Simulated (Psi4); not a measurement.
# O3LYP/def2-TZVP run of AlHCl2 (SMILES [H][Al]([Cl])[Cl])

What is the vertical ionisation energy of AlHCl2 at O3LYP/def2-TZVP? Input form: a QCSchema input.

Program for the calculation: Psi4 1.11.

2 further runs of the same task are left out: 2 set aside as unsound or not needed.

## (1) The structure to begin with

The species is AlHCl2 (4 atoms), meant as a singlet with charge 0. SMILES: `[H][Al]([Cl])[Cl]`. Geometry: a GFN2-xTB relaxation, a rough one for these elements and not checked as a minimum.

Bond lengths: Al1–Cl2 2.022 Å, Al1–Cl3 2.023 Å, Al1–H4 1.522 Å. Angles: Cl2–Al1–Cl3 124.1°, Cl2–Al1–H4 118.0°, Cl3–Al1–H4 117.9°.

## (2) A single-point energy at O3LYP/def2-TZVP

The input, alcl2h.json:

```json
{
  "schema_name": "qcschema_input",
  "schema_version": 1,
  "molecule": {
    "schema_name": "qcschema_molecule",
    "schema_version": 2,
    "symbols": ["Al", "Cl", "Cl", "H"],
    "geometry": [-0.09023442, -0.15242531, -0.00079368, 3.72625646, -0.34506399, 0.02698529, -2.07053512, 3.11784024, -0.02991436, -1.56546802, -2.62035094, 0.00374166],
    "molecular_charge": 0,
    "molecular_multiplicity": 1,
    "fix_com": true,
    "fix_orientation": true
  },
  "driver": "energy",
  "model": {
    "method": "o3lyp",
    "basis": "def2-TZVP"
  },
  "keywords": {
    "scf_type": "pk"
  }
}
```

Started as:

```console
psi4 --qcschema alcl2h.json -n 1 --memory 1600MB
```

stdout:

```text
[...]
  Running in c1 symmetry.
[...]
  Nuclear repulsion =  168.858064394059824
[...]
  Multiplicity = 1
[...]
  Nalpha       = 24
  Nbeta        = 24
[...]
    Number of basis functions: 117
[...]
   @RKS iter   1: -1163.48262141116834   -1.51800e-01   4.69712e-03 DIIS/ADIIS
[...]
   @RKS iter   8: -1163.57796683629545   -1.68309e-08   9.99329e-08 DIIS
[...]
    Orbital Energies [Eh]
    ---------------------
    Doubly Occupied:
       1A   -101.117654     2A   -101.117544     3A    -55.767768
       4A     -9.364470     5A     -9.364343     6A     -7.141310
       7A     -7.141187     8A     -7.138677     9A     -7.138551
      10A     -7.137691    11A     -7.137564    12A     -4.112640
      13A     -2.681291    14A     -2.675025    15A     -2.672491
      16A     -0.805257    17A     -0.794096    18A     -0.437336
      19A     -0.377899    20A     -0.356491    21A     -0.343031
      22A     -0.328183    23A     -0.319904    24A     -0.309095
[...]
  @RKS Final Energy: -1163.57796683629545
   => Energetics <=
    Nuclear Repulsion Energy =            168.8580643940598236
    One-Electron Energy =               -1946.2102545563980129
    Two-Electron Energy =                 680.9205329200914321
    DFT Exchange-Correlation Energy =     -67.1463095940486170
    Empirical Dispersion Energy =           0.0000000000000000
    VV10 Nonlocal Energy =                  0.0000000000000000
    Total Energy =                      -1163.5779668362954453
[...]
 Multipole Moments:
 ------------------------------------------------------------------------------------
     Multipole            Electronic (a.u.)      Nuclear  (a.u.)        Total (a.u.)
 ------------------------------------------------------------------------------------
 L = 1.  Multiply by 2.5417464519 to convert [e a0] to [Debye]
 Dipole X            :        -25.5043684           25.4087473           -0.0956211
 Dipole Y            :        -42.6992869           42.5353163           -0.1639706
 Dipole Z            :          0.0554265           -0.0563704           -0.0009439
 Magnitude           :                                                    0.1898174
[...]
```

The result, in JSON:

```text
{
 "driver": "energy",
 "model": {
  "method": "o3lyp",
  "basis": "def2-TZVP"
 },
 "success": true,
 "return_result": -1163.5779668362954,
 "properties": {
  "calcinfo_nbasis": 117,
  "calcinfo_nmo": 117,
  "calcinfo_nalpha": 24,
  "calcinfo_nbeta": 24,
  "calcinfo_natom": 4,
  "nuclear_repulsion_energy": 168.85806439405982,
  "return_energy": -1163.5779668362954,
  "scf_one_electron_energy": -1946.210254556398,
  "scf_two_electron_energy": 680.9205329200914,
  "scf_xc_energy": -67.14630959404862,
  "scf_dipole_moment": [-0.09562108986729712, -0.16397060006711683, -0.0009439140155036788],
  "scf_total_energy": -1163.5779668362954,
  "scf_iterations": 8
 }
}
```

Wall time 5.7 s (1 thread of INTEL XEON PLATINUM 8581C at 2.30GHz (Emerald Rapids), shared host); peak memory 0.68 GiB.

## (3) The doublet cation, same level

The input, job.json:

```json
{
  "schema_name": "qcschema_input",
  "schema_version": 1,
  "molecule": {
    "schema_name": "qcschema_molecule",
    "schema_version": 2,
    "symbols": ["Al", "Cl", "Cl", "H"],
    "geometry": [-0.09023442, -0.15242531, -0.00079368, 3.72625646, -0.34506399, 0.02698529, -2.07053512, 3.11784024, -0.02991436, -1.56546802, -2.62035094, 0.00374166],
    "molecular_charge": 1,
    "molecular_multiplicity": 2,
    "fix_com": true,
    "fix_orientation": true
  },
  "driver": "energy",
  "model": {
    "method": "o3lyp",
    "basis": "def2-TZVP"
  },
  "keywords": {
    "reference": "uks",
    "scf_type": "pk"
  }
}
```

Started as:

```console
psi4 --qcschema job.json -n 1 --memory 1600MB
```

stdout:

```text
[...]
  Running in c1 symmetry.
[...]
  Nuclear repulsion =  168.858064394059824
[...]
  Multiplicity = 2
[...]
  Nalpha       = 24
  Nbeta        = 23
[...]
    Number of basis functions: 117
[...]
   @UKS iter   1: -1163.11213537387061    2.18686e-01   3.54428e-03 ADIIS/DIIS
[...]
   @UKS iter  15: -1163.16857687029824   -4.44043e-08   1.96846e-07 DIIS
[...]
   @S^2 Observed:                7.568794980E-01
[...]
    Orbital Energies [Eh]
    ---------------------
    Alpha Occupied:
       1A   -101.373897     2A   -101.373703     3A    -56.022674
       4A     -9.617650     5A     -9.617477     6A     -7.398100
       7A     -7.397905     8A     -7.391977     9A     -7.391803
      10A     -7.389878    11A     -7.389714    12A     -4.367065
      13A     -2.934700    14A     -2.929007    15A     -2.928827
      16A     -1.050792    17A     -1.040007    18A     -0.688455
      19A     -0.618779    20A     -0.614386    21A     -0.574185
      22A     -0.571696    23A     -0.561688    24A     -0.558149
    Alpha Virtual:
      25A     -0.266575    26A     -0.237019    27A     -0.178003
[...]
  @UKS Final Energy: -1163.16857687029824
   => Energetics <=
    Nuclear Repulsion Energy =            168.8580643940598236
    One-Electron Energy =               -1934.2911553254975843
    Two-Electron Energy =                 669.1127611396656221
    DFT Exchange-Correlation Energy =     -66.8482470785262421
    Empirical Dispersion Energy =           0.0000000000000000
    VV10 Nonlocal Energy =                  0.0000000000000000
    Total Energy =                      -1163.1685768702982386
[...]
 Multipole Moments:
 ------------------------------------------------------------------------------------
     Multipole            Electronic (a.u.)      Nuclear  (a.u.)        Total (a.u.)
 ------------------------------------------------------------------------------------
 L = 1.  Multiply by 2.5417464519 to convert [e a0] to [Debye]
 Dipole X            :        -25.3552673           25.4087473            0.0534800
 Dipole Y            :        -42.4437546           42.5353163            0.0915617
 Dipole Z            :          0.0550300           -0.0563704           -0.0013404
 Magnitude           :                                                    0.1060445
[...]
```

The result, in JSON:

```text
{
 "driver": "energy",
 "model": {
  "method": "o3lyp",
  "basis": "def2-TZVP"
 },
 "success": true,
 "return_result": -1163.1685768702982,
 "properties": {
  "calcinfo_nbasis": 117,
  "calcinfo_nmo": 117,
  "calcinfo_nalpha": 24,
  "calcinfo_nbeta": 23,
  "calcinfo_natom": 4,
  "nuclear_repulsion_energy": 168.85806439405982,
  "return_energy": -1163.1685768702982,
  "scf_one_electron_energy": -1934.2911553254976,
  "scf_two_electron_energy": 669.1127611396656,
  "scf_xc_energy": -66.84824707852624,
  "scf_dipole_moment": [0.05347995959337837, 0.09156166560168799, -0.001340404860034769],
  "scf_total_energy": -1163.1685768702982,
  "scf_iterations": 15
 }
}
```

Wall time 11 s (1 thread of INTEL XEON PLATINUM 8581C at 2.30GHz (Emerald Rapids), shared host); peak memory 0.68 GiB.

## (4) Outcome

Level: O3LYP/def2-TZVP.

| quantity | value |
| --- | --- |
| singlet AlHCl2: total energy | -1163.57797 Eh |
| singlet AlHCl2: dipole moment | 0.48 D |
| singlet AlHCl2: HOMO energy | -8.41 eV |
| singlet AlHCl2: LUMO energy | -1.45 eV |
| singlet AlHCl2: HOMO–LUMO gap | 6.96 eV |
| doublet cation: total energy | -1163.16858 Eh |
| doublet cation: HOMO energy (highest over α and β) | -14.62 eV |
| doublet cation: LUMO energy (lowest over α and β) | -13.86 eV |
| doublet cation: ⟨S²⟩ | 0.757 |
| vertical ionisation energy (to the doublet cation) | 11.140 eV |

What this shows: The vertical ionisation energy comes to 11.14 eV (257 kcal/mol). −ε(HOMO) before ionisation, 8.41 eV, is 2.73 eV below this ionisation energy.
